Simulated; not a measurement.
Species: C3H6O, SMILES `CC(C)=O` (charge 0, multiplicity 1).

**Question.** Give a relaxed geometry from B3LYP-D3(BJ)/def2-TZVP.

**Answer.** the end point of this relaxation (outside a Z-matrix the atoms follow the SMILES, hydrogens last).
Cartesian coordinates (Å) in one orientation:
```xyz
10

C     -1.264    -0.279    -0.037
C     -0.002     0.427    -0.479
C      1.265     0.073     0.268
O     -0.006     1.233    -1.381
H     -1.144    -1.361    -0.137
H     -2.108     0.054    -0.635
H     -1.458    -0.079     1.020
H      1.464    -0.998     0.186
H      2.105     0.635    -0.135
H      1.149     0.294     1.332
```
